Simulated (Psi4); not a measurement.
# UHF/cc-pVQZ (density fitting, sweep point 3) run of Si2H5O (SMILES O[SiH][SiH3]), part 2 of 2

Psi4 1.11.

### 3 The quartet at the same level

The input, run.py:

```python
import psi4

psi4.set_memory('1600 MB')
psi4.set_num_threads(1)
psi4.set_output_file('output.dat', False)

molecule = psi4.geometry("""
0 4
O     -0.929000     0.938400    -1.717100
Si     0.090400     1.134000    -0.425000
Si     0.314200    -0.774200     0.917600
H     -1.805900     0.598400    -1.530300
H      1.378700     1.582300    -1.024400
H      1.190000    -0.426800     2.069000
H      0.883900    -1.960400     0.216700
H     -1.030200    -1.148700     1.437600
units angstrom
symmetry c1
""")

psi4.set_options({
    'basis': 'cc-pVQZ',
    'reference': 'uhf',
    'puream': True,
    'scf_type': 'df',
    'maxiter': 100,
})

e_tot = psi4.energy('scf')
print('E =', round(e_tot, 9))
for k, v in sorted(psi4.core.scalar_variables().items()):
    print(f'{k:45s} {v:18.10f}')
```

Started as:

```console
$ python run.py
```

output.dat:

```text
Psi4 1.11 release

   => Loading Basis Set <=

    Name: CC-PVQZ
    Role: ORBITAL
    Keyword: BASIS

         ---------------------------------------------------------
                                   SCF
                              UHF Reference
                        1 Threads,   1525 MiB Core
         ---------------------------------------------------------

  ==> Geometry <==

    Molecular point group: c1
    Full point group: C1

    Geometry (in Angstrom), charge = 0, multiplicity = 4:

       Center              X                  Y                   Z               Mass
    ------------   -----------------  -----------------  -----------------  -----------------
         O           -0.891091609924     0.630430516945    -1.554662906495    15.994914619570
         SI           0.128308390076     0.826030516945    -0.262562906495    27.976926534650
         SI           0.352108390076    -1.082169483055     1.080037093505    27.976926534650
         H           -1.767991609924     0.290430516945    -1.367862906495     1.007825032230
         H            1.416608390076     1.274330516945    -0.861962906495     1.007825032230
         H            1.227908390076    -0.734769483055     2.231437093505     1.007825032230
         H            0.921808390076    -2.268369483055     0.379137093505     1.007825032230
         H           -0.992291609924    -1.456669483055     1.600037093505     1.007825032230

  Running in c1 symmetry.

  Rotational constants: A =      0.59651  B =      0.11034  C =      0.09795 [cm^-1]
  Rotational constants: A =  17882.83232  B =   3307.92582  C =   2936.48119 [MHz]
  Nuclear repulsion =  142.948479423165793

  Charge       = 0
  Multiplicity = 4
  Electrons    = 41
  Nalpha       = 22
  Nbeta        = 19

  ==> Algorithm <==

  SCF Algorithm Type is DF.
  DIIS enabled.
  MOM disabled.
  Fractional occupation disabled.
  Guess Type is SAD.
  Energy threshold   = 1.00e-06
  Density threshold  = 1.00e-06
  Integral threshold = 1.00e-12

  ==> Primary Basis <==

  Basis Set: CC-PVQZ
    Blend: CC-PVQZ
    Number of shells: 99
    Number of basis functions: 323
    Number of Cartesian functions: 393
    Spherical Harmonics?: true
    Max angular momentum: 4

   => Loading Basis Set <=

    Name: (CC-PVQZ AUX)
    Role: JKFIT
    Keyword: DF_BASIS_SCF

  ==> Integral Setup <==

  DFHelper Memory: AOs need 0.493 GiB; user supplied 1.118 GiB.
  SCF_SUBTYPE=INCORE selected. In-core MEM_DF algorithm will be used.
  Using in-core AOs.

  ==> MemDFJK: Density-Fitted J/K Matrices <==

    J tasked:                   Yes
    K tasked:                   Yes
    wK tasked:                   No
    Memory [MiB]:              1144
    Algorithm:                 Core
    Schwarz Cutoff:           1E-12
    Mask sparsity (%):       9.2879
    Fitting Condition:        1E-10

   => Auxiliary Basis Set <=

  Basis Set: (CC-PVQZ AUX)
    Blend: CC-PVQZ-JKFIT
    Number of shells: 173
    Number of basis functions: 657
    Number of Cartesian functions: 854
    Spherical Harmonics?: true
    Max angular momentum: 5

  Minimum eigenvalue in the overlap matrix is 1.3576341422E-04.
  Reciprocal condition number of the overlap matrix is 1.9557753371E-05.
    Using symmetric orthogonalization.

  ==> Pre-Iterations <==

  SCF Guess: Superposition of Atomic Densities via on-the-fly atomic UHF (no occupation information).

   -------------------------
    Irrep   Nso     Nmo
   -------------------------
     A        323     323
   -------------------------
    Total     323     323
   -------------------------

  ==> Iterations <==

                           Total Energy        Delta E     RMS |[F,P]|

   @DF-UHF iter SAD:  -654.78309818387481   -6.54783e+02   0.00000e+00
   @DF-UHF iter   1:  -655.33899911005255   -5.55901e-01   1.56224e-03 ADIIS/DIIS
   @DF-UHF iter   2:  -655.42354254044153   -8.45434e-02   1.23228e-03 ADIIS/DIIS
   @DF-UHF iter   3:  -655.48555845419753   -6.20159e-02   2.12926e-04 ADIIS/DIIS
   @DF-UHF iter   4:  -655.49551104305226   -9.95259e-03   9.14802e-05 DIIS
   @DF-UHF iter   5:  -655.49862481016771   -3.11377e-03   5.45097e-05 DIIS
   @DF-UHF iter   6:  -655.50017529451463   -1.55048e-03   2.72456e-05 DIIS
   @DF-UHF iter   7:  -655.50061316252834   -4.37868e-04   1.30290e-05 DIIS
   @DF-UHF iter   8:  -655.50072233079925   -1.09168e-04   6.38651e-06 DIIS
   @DF-UHF iter   9:  -655.50075407441682   -3.17436e-05   3.70867e-06 DIIS
   @DF-UHF iter  10:  -655.50076811226097   -1.40378e-05   2.46897e-06 DIIS
   @DF-UHF iter  11:  -655.50077599319582   -7.88093e-06   1.58106e-06 DIIS
   @DF-UHF iter  12:  -655.50077989976910   -3.90657e-06   8.13742e-07 DIIS
   @DF-UHF iter  13:  -655.50078074718101   -8.47412e-07   3.20727e-07 DIIS
  Energy and wave function converged.

  ==> Post-Iterations <==

   @Spin Contamination Metric:   1.435087271E-02
   @S^2 Expected:                3.750000000E+00
   @S^2 Observed:                3.764350873E+00
   @S   Expected:                1.500000000E+00
   @S   Observed:                1.500000000E+00

    Orbital Energies [Eh]
    ---------------------

    Alpha Occupied:

       1A    -68.836100     2A    -68.825282     3A    -20.571609
       4A     -6.178349     5A     -6.171117     6A     -4.289514
       7A     -4.286604     8A     -4.283541     9A     -4.280950
      10A     -4.275205    11A     -4.274721    12A     -1.365513
      13A     -0.825436    14A     -0.741588    15A     -0.644291
      16A     -0.593366    17A     -0.562691    18A     -0.521213
      19A     -0.518060    20A     -0.498408    21A     -0.341240
      22A     -0.176850

    Alpha Virtual:

      23A      0.088798    24A      0.101364    25A      0.111316
      26A      0.120767    27A      0.148328    28A      0.161260
      29A      0.164283    30A      0.174844    31A      0.193044
      32A      0.203549    33A      0.215188    34A      0.231616
      35A      0.248782    36A      0.294902    37A      0.301299
      38A      0.314357    39A      0.328845    40A      0.342690
      41A      0.362153    42A      0.382460    43A      0.405067
      44A      0.426956    45A      0.439112    46A      0.469741
      47A      0.505517    48A      0.522223    49A      0.538953
      50A      0.563649    51A      0.586219    52A      0.610500
      53A      0.635890    54A      0.650273    55A      0.667919
      56A      0.673545    57A      0.720045    58A      0.735469
      59A      0.742596    60A      0.744215    61A      0.768653
      62A      0.780340    63A      0.789005    64A      0.806365
      65A      0.826062    66A      0.829322    67A      0.843045
      68A      0.862131    69A      0.876105    70A      0.880474
      71A      0.897381    72A      0.911965    73A      0.935465
      74A      0.948885    75A      0.951031    76A      0.982007
      77A      1.000565    78A      1.001622    79A      1.026666
      80A      1.036792    81A      1.048833    82A      1.081650
      83A      1.109702    84A      1.142382    85A      1.170994
      86A      1.188224    87A      1.193955    88A      1.196741
      89A      1.214165    90A      1.242498    91A      1.253687
      92A      1.259854    93A      1.283100    94A      1.315517
      95A      1.345451    96A      1.386188    97A      1.406295
      98A      1.458503    99A      1.462546   100A      1.477600
     101A      1.579688   102A      1.582947   103A      1.645129
[... 60 lines of this table left out ...]
     284A      9.015401   285A      9.041041   286A      9.092883
     287A      9.098854   288A      9.109588   289A      9.314924
     290A      9.332977   291A      9.340611   292A      9.414973
     293A      9.431849   294A      9.464836   295A      9.575815
     296A      9.624339   297A      9.635039   298A     10.142410
     299A     10.429668   300A     10.462421   301A     10.655960
     302A     10.684467   303A     10.742863   304A     11.297341
     305A     11.360932   306A     11.391882   307A     11.516683
     308A     11.734695   309A     11.761316   310A     11.793917
     311A     11.932546   312A     12.098492   313A     12.387050
     314A     12.662988   315A     12.883050   316A     12.941659
     317A     13.039244   318A     13.226068   319A     14.425920
     320A     14.463845   321A     14.539086   322A     16.699947
     323A     43.463100

    Beta Occupied:

       1A    -68.827601     2A    -68.822403     3A    -20.559078
       4A     -6.166728     5A     -6.165021     6A     -4.274069
       7A     -4.272573     8A     -4.271424     9A     -4.270810
      10A     -4.267757    11A     -4.266705    12A     -1.328493
      13A     -0.737823    14A     -0.706145    15A     -0.562773
      16A     -0.523546    17A     -0.514081    18A     -0.495228
      19A     -0.481403

    Beta Virtual:

      20A     -0.073983    21A      0.053283    22A      0.101795
      23A      0.112827    24A      0.132638    25A      0.140595
      26A      0.145760    27A      0.177116    28A      0.184401
      29A      0.196433    30A      0.201167    31A      0.210004
      32A      0.240677    33A      0.249131    34A      0.272064
      35A      0.293259    36A      0.328293    37A      0.332482
      38A      0.333699    39A      0.349220    40A      0.381429
      41A      0.392577    42A      0.398303    43A      0.436349
      44A      0.457356    45A      0.468153    46A      0.488905
      47A      0.525743    48A      0.549737    49A      0.566071
      50A      0.586269    51A      0.605394    52A      0.638100
      53A      0.650603    54A      0.682344    55A      0.684009
      56A      0.696959    57A      0.737183    58A      0.754157
      59A      0.758651    60A      0.776473    61A      0.791564
      62A      0.805507    63A      0.814298    64A      0.827650
      65A      0.848672    66A      0.853362    67A      0.872889
      68A      0.879596    69A      0.900264    70A      0.904074
      71A      0.929090    72A      0.934770    73A      0.959038
      74A      0.976451    75A      0.978841    76A      1.000576
      77A      1.018817    78A      1.028339    79A      1.048047
      80A      1.060510    81A      1.072302    82A      1.099032
      83A      1.123427    84A      1.153370    85A      1.184580
      86A      1.203353    87A      1.205534    88A      1.214069
      89A      1.226554    90A      1.260766    91A      1.269283
      92A      1.275442    93A      1.300185    94A      1.336832
      95A      1.358244    96A      1.410988    97A      1.428201
      98A      1.467596    99A      1.472179   100A      1.495569
[... 61 lines of this table left out ...]
     284A      9.020863   285A      9.045549   286A      9.096860
     287A      9.102091   288A      9.115322   289A      9.321280
     290A      9.337931   291A      9.345611   292A      9.421979
     293A      9.438964   294A      9.469369   295A      9.582732
     296A      9.630885   297A      9.641978   298A     10.147378
     299A     10.432590   300A     10.467298   301A     10.660140
     302A     10.688882   303A     10.754102   304A     11.306429
     305A     11.365761   306A     11.399239   307A     11.525914
     308A     11.746138   309A     11.773879   310A     11.801670
     311A     11.942842   312A     12.109836   313A     12.394111
     314A     12.671417   315A     12.893943   316A     12.956584
     317A     13.052489   318A     13.231013   319A     14.431639
     320A     14.469564   321A     14.546751   322A     16.703450
     323A     43.471210

    Final Occupation by Irrep:
              A
    DOCC [    19 ]
    SOCC [     3 ]
    NA   [    22 ]
    NB   [    19 ]

  @DF-UHF Final Energy:  -655.50078074718101

   => Energetics <=

    Nuclear Repulsion Energy =            142.9484794231657929
    One-Electron Energy =               -1192.3231070168121732
    Two-Electron Energy =                 393.8738468464654261
    Total Energy =                       -655.5007807471810111

  UHF NO Occupations:
  HONO-2 :   20  A 1.0000000
  HONO-1 :   21  A 1.0000000
  HONO-0 :   22  A 1.0000000
  LUNO+0 :   23  A 0.0022666
  LUNO+1 :   24  A 0.0015056
  LUNO+2 :   25  A 0.0011766
  LUNO+3 :   26  A 0.0010283

Computation Completed

Properties will be evaluated at   0.000000,   0.000000,   0.000000 [a0]

Properties computed using the SCF density matrix

 Multipole Moments:

 ------------------------------------------------------------------------------------
     Multipole            Electronic (a.u.)      Nuclear  (a.u.)        Total (a.u.)
 ------------------------------------------------------------------------------------

 L = 1.  Multiply by 2.5417464519 to convert [e a0] to [Debye]
 Dipole X            :         -0.9350848            0.7618317           -0.1732531
 Dipole Y            :          2.3127424           -2.7165735           -0.4038312
 Dipole Z            :         -1.4801330            1.8672778            0.3871447
 Magnitude           :                                                    0.5856426

 ------------------------------------------------------------------------------------

	total time  =         11 seconds =       0.18 minutes
```

Standard output:

```text
E = -655.500780747
CURRENT ENERGY                                   -655.5007807472
CURRENT REFERENCE ENERGY                         -655.5007807472
DD SOLVATION ENERGY                                 0.0000000000
HF KINETIC ENERGY                                 655.6026242806
HF POTENTIAL ENERGY                             -1311.1034050278
HF TOTAL ENERGY                                  -655.5007807472
HF VIRIAL RATIO                                     1.9998446566
NUCLEAR REPULSION ENERGY                          142.9484794232
ONE-ELECTRON ENERGY                             -1192.3231070168
PCM POLARIZATION ENERGY                             0.0000000000
PE ENERGY                                           0.0000000000
SCF ITERATION ENERGY                             -655.5007807472
SCF ITERATIONS                                     13.0000000000
SCF TOTAL ENERGY                                 -655.5007807472
TWO-ELECTRON ENERGY                               393.8738468465
```

Run time: 11 s. Hardware: 1 thread of AMD EPYC 9R45 (Zen 5), shared host; peak memory 0.94 GiB.

### 4 Results

What follows sums up all 2 parts.

Level: UHF/cc-pVQZ (density fitting, sweep point 3).

```
                                        quantity          value
                           doublet: total energy  -655.71174 Eh
                          doublet: dipole moment         1.25 D
     doublet: HOMO energy (highest over α and β)       -8.52 eV
      doublet: LUMO energy (lowest over α and β)        1.25 eV
                                   doublet: ⟨S²⟩          0.760
                           quartet: total energy  -655.50078 Eh
                          quartet: dipole moment         1.49 D
     quartet: HOMO energy (highest over α and β)       -4.81 eV
      quartet: LUMO energy (lowest over α and β)       -2.01 eV
                                   quartet: ⟨S²⟩          3.764
vertical energy of the quartet above the doublet       5.741 eV
```

**Reading.** At this shape the quartet lies 5.74 eV (132 kcal/mol) above the doublet.
